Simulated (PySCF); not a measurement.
These are PBE-D3(BJ)/def2-TZVP // B3LYP-D3(BJ)/def2-TZVP (PySCF) values and carry that method's errors. All species are isolated molecules in the gas phase. 

Reference species (SMILES): `C=C1CC1` (neutral, multiplicity 1).

```
Property         Result
-------------  --------
LUMO           -0.87 eV
dipole moment    0.46 D
HOMO           -6.29 eV
```

Changed species: `CC1C=C1`.

Question: What does the change do to the LUMO, dipole moment and HOMO?

Answer: the LUMO falls by 0.08 eV, to -0.95 eV; the dipole moment decreases by 0.11 D, to 0.35 D; the HOMO increases by 0.21 eV, to -6.08 eV.
